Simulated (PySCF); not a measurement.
Deuteron quadrupole couplings in `C#C/C=C/C=S`

C5H4S.
Atom-mapped SMILES: `[CH:1]#[C:2]/[CH:3]=[CH:4]/[CH:5]=[S:6]` (hydrogens: H7 on C1; H8 on C3; H9 on C4; H10 on C5)

Structure used (PBE0-D3(BJ)/def2-SVP), in Å, numbered top down from 1:
```xyz
10
C5H4S angstrom
C      2.866   -0.354    0.006
C      1.659   -0.493   -0.017
C      0.259   -0.678   -0.052
C     -0.648    0.279    0.272
C     -2.064    0.027    0.218
S     -3.218    1.111    0.598
H      3.933   -0.224    0.029
H     -0.101   -1.668   -0.363
H     -0.320    1.274    0.586
H     -2.346   -0.989   -0.106
```

Level: PBE0/pcSseg-1 (PySCF, non-relativistic); Q(2H) = 0.00286 b; rigid geometry, the same for H and D, with no vibrational averaging.

Question: Rank these positions by the coupling χzz of a deuteron there, largest first.
A. H10 (hydrogen on carbon)
B. H8 (vinylic hydrogen)
C. H7 (alkyne hydrogen)

Answer: C (228 kHz), B (196 kHz), A (189 kHz).

Question: Tabulate Vzz, the asymmetry η and χzz = 234.96 MHz × Q × Vzz for every hydrogen position.

Answer: 
| atom | bonded to | bond length (Å) | Vzz (au) | η | χzz (kHz) |
| --- | --- | --- | --- | --- | --- |
| H7 | C1 | 1.075 | 0.3394 | 0.01 | 228 |
| H8 | C3 | 1.098 | 0.2916 | 0.07 | 196 |
| H9 | C4 | 1.094 | 0.2950 | 0.06 | 198 |
| H10 | C5 | 1.103 | 0.2811 | 0.04 | 189 |

Isolated species at its PBE0-D3(BJ)/def2-SVP geometry (one conformer only). A larger basis could move these couplings by a tenth or more.

Timing: the PBE0/pcSseg-1 NMR shielding run behind this (10 atoms in its input) took 13 s of wall time on one thread (processor not recorded).
